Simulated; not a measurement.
Born–Oppenheimer molecular dynamics of BClH$_{5}$N (8 atoms, charge 0, multiplicity 1). It starts from a rough guess of a transition structure, not a stationary point.

These are results of an electronic-structure code, UKS B3LYP-D4/def2-mTZVP, not measurements.

```
ensemble                      : NVE (velocity Verlet)
time step                     : 0.5 fs
steps asked                   : 150
starting velocities drawn for : 100 K
seed                          : 563561
```

Frames 0.5 fs apart, positions in Å.

Velocities at 5 fs (Å/ps):

```
B 1.75 1.12 -0.97
Cl -0.13 -0.35 1.20
H -8.45 -0.03 -1.71
H -0.76 -2.36 5.81
H -6.50 -11.46 110.04
N -0.11 0.45 -9.99
H -4.40 5.00 -10.09
H 7.48 2.69 3.00
```

```xyz
8
Properties=species:S:1:pos:R:3 time_fs=5 energy_less_start_eV=-0.675 T=951
B -0.625 -0.672 -0.217
Cl 0.086 0.273 -2.038
H -1.782 -0.383 -0.106
H -0.208 -1.804 -0.179
H 0.707 0.834 -0.217
N 0.475 0.472 0.646
H 1.245 0.016 1.149
H 0.039 1.160 1.280
8
Properties=species:S:1:pos:R:3 time_fs=5.5 energy_less_start_eV=-0.456 T=676
B -0.624 -0.671 -0.218
Cl 0.086 0.273 -2.038
H -1.786 -0.383 -0.107
H -0.208 -1.805 -0.176
H 0.706 0.830 -0.164
N 0.475 0.472 0.641
H 1.242 0.019 1.144
H 0.043 1.161 1.281
8
Properties=species:S:1:pos:R:3 time_fs=6 energy_less_start_eV=-0.208 T=376
B -0.623 -0.670 -0.218
Cl 0.086 0.273 -2.037
H -1.788 -0.383 -0.107
H -0.209 -1.804 -0.172
H 0.710 0.835 -0.124
N 0.474 0.471 0.638
H 1.240 0.022 1.137
H 0.047 1.160 1.280
8
Properties=species:S:1:pos:R:3 time_fs=6.5 energy_less_start_eV=-0.157 T=317
B -0.621 -0.669 -0.219
Cl 0.086 0.273 -2.036
H -1.789 -0.383 -0.107
H -0.210 -1.801 -0.169
H 0.723 0.850 -0.104
N 0.473 0.470 0.635
H 1.237 0.025 1.130
H 0.052 1.159 1.278
8
Properties=species:S:1:pos:R:3 time_fs=7 energy_less_start_eV=-0.383 T=592
B -0.620 -0.668 -0.221
Cl 0.085 0.272 -2.036
H -1.788 -0.383 -0.106
H -0.211 -1.797 -0.165
H 0.744 0.877 -0.103
N 0.470 0.467 0.635
H 1.235 0.027 1.122
H 0.056 1.156 1.275
8
Properties=species:S:1:pos:R:3 time_fs=7.5 energy_less_start_eV=-0.706 T=991
B -0.618 -0.666 -0.222
Cl 0.085 0.272 -2.035
H -1.786 -0.383 -0.105
H -0.212 -1.792 -0.161
H 0.773 0.914 -0.120
N 0.468 0.464 0.636
H 1.233 0.029 1.115
H 0.060 1.153 1.271
8
Properties=species:S:1:pos:R:3 time_fs=8 energy_less_start_eV=-0.913 T=1256
B -0.616 -0.664 -0.224
Cl 0.085 0.271 -2.034
H -1.782 -0.384 -0.103
H -0.213 -1.785 -0.156
H 0.806 0.958 -0.145
N 0.464 0.461 0.637
H 1.233 0.030 1.108
H 0.064 1.149 1.267
8
Properties=species:S:1:pos:R:3 time_fs=8.5 energy_less_start_eV=-0.945 T=1302
B -0.614 -0.661 -0.225
Cl 0.084 0.271 -2.033
H -1.776 -0.384 -0.101
H -0.214 -1.778 -0.152
H 0.842 1.004 -0.174
N 0.460 0.457 0.639
H 1.234 0.030 1.101
H 0.066 1.144 1.263
8
Properties=species:S:1:pos:R:3 time_fs=9 energy_less_start_eV=-0.846 T=1183
B -0.611 -0.658 -0.227
Cl 0.084 0.270 -2.032
H -1.770 -0.384 -0.099
H -0.215 -1.771 -0.147
H 0.876 1.048 -0.200
N 0.456 0.453 0.640
H 1.237 0.028 1.097
H 0.068 1.140 1.261
8
Properties=species:S:1:pos:R:3 time_fs=9.5 energy_less_start_eV=-0.689 T=984
B -0.608 -0.655 -0.230
Cl 0.083 0.269 -2.031
H -1.762 -0.384 -0.096
H -0.215 -1.763 -0.142
H 0.908 1.088 -0.223
N 0.452 0.450 0.641
H 1.241 0.025 1.093
H 0.068 1.136 1.260
8
Properties=species:S:1:pos:R:3 time_fs=10 energy_less_start_eV=-0.524 T=774
B -0.605 -0.651 -0.232
Cl 0.083 0.268 -2.030
H -1.754 -0.384 -0.093
H -0.215 -1.755 -0.137
H 0.937 1.123 -0.239
N 0.449 0.446 0.641
H 1.246 0.021 1.090
H 0.066 1.133 1.261
8
Properties=species:S:1:pos:R:3 time_fs=10.5 energy_less_start_eV=-0.383 T=594
B -0.602 -0.647 -0.234
Cl 0.082 0.268 -2.030
H -1.745 -0.384 -0.090
H -0.215 -1.748 -0.132
H 0.961 1.152 -0.249
N 0.445 0.443 0.641
H 1.252 0.015 1.088
H 0.063 1.130 1.263
```

Of the whole run (75 fs, mean temperature of the second half 996 K): The conserved energy stayed within 2.5 meV per atom of its start (net change 0.1 meV per atom), so the integration is sound. The kinetic energy rose, since the run started high on the potential surface and went downhill. A run of 0.075 ps of so small a system gives no equilibrium averages. The orbitals were unrestricted but ended closed-shell.

Run time: 7.7 min on 2 threads of Arm Neoverse N1 (shared host), peak memory 0.17 GiB.
